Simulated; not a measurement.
The same path of C$_{2}$H$_{2}$Cl$_{3}$F (8 atoms, charge 0, multiplicity 1) was run twice with different band settings. Lost on the way: Cl1–C2, C5–H8. Made: Cl1–H8.

Theory: RKS BLYP-D4/def2-SVP.

Relaxed end points:

```xyz
8
Properties=species:S:1:pos:R:3
Cl -1.923 0.808 0.487
C -0.252 0.616 -0.204
Cl -0.323 0.668 -2.009
Cl 0.821 1.937 0.404
C 0.273 -0.754 0.267
F 1.544 -0.983 -0.214
H -0.421 -1.536 -0.108
H 0.281 -0.757 1.377
```

```xyz
8
Properties=species:S:1:pos:R:3
Cl -1.821 0.101 2.033
C 0.376 0.411 -0.826
Cl -0.386 0.915 -2.307
Cl 0.989 1.670 0.231
C 0.466 -0.890 -0.481
F 1.039 -1.279 0.669
H 0.067 -1.705 -1.102
H -0.731 0.776 1.783
```

Common settings: movable images 5; climbing image yes; spring 5.0 eV/Å²; optimiser quadratic models (default); start path through a guess of the saddle point; iteration limit 60; end points relaxed.

| run | force threshold |
| --- | --- |
| 1 | 0.05 eV/Å |
| 2 | 0.5 eV/Å |

(1) What does each run give, and how far can it be trusted?

## Answers

(1) Run 1: converged after 16 iterations, highest image 2.076 eV above the first end. The profile has 2 maxima (images 1, 3) with wells between them (image 2): this band takes more than one step, which may be the mechanism or a detour left from its start path. Neighbouring images differ by up to 2.0 eV, so the band resolves the path poorly. A vibrational analysis at the climbing image gives one clearly imaginary mode, 909i cm⁻¹: a first-order saddle point.
Run 2: converged after 12 iterations, highest image 2.113 eV above the first end. The threshold of 0.5 eV/Å is loose, so the images may lie well off the minimum-energy path. The profile has 2 maxima (images 1, 3) with wells between them (image 2): this band takes more than one step, which may be the mechanism or a detour left from its start path. Neighbouring images differ by up to 2.1 eV, so the band resolves the path poorly. The order of the stationary point at the top wasn't checked.
The orbitals stay closed-shell, which can raise the energy where a bond breaks towards radicals; this wasn't checked here.

Wall time of the runs: BLYP-D4/def2-SVP relaxation (2 runs, 8 atoms), 10 to 35 s each; BLYP-D4/def2-SVP vibrational analysis, 49 s; BLYP-D4/def2-SVP path search (2 runs, 8 atoms), 1.8 to 2.4 min each. They ran on 2 threads of Arm Neoverse V2. Launch command: `dft run input.yaml --threads 2 --pin off --max-ram 3072MiB --backend cpu --events-out ev --progress --plain --runs-dir out`. This isn't a like-for-like benchmark. The hosts were shared with other jobs. The program was a development build.
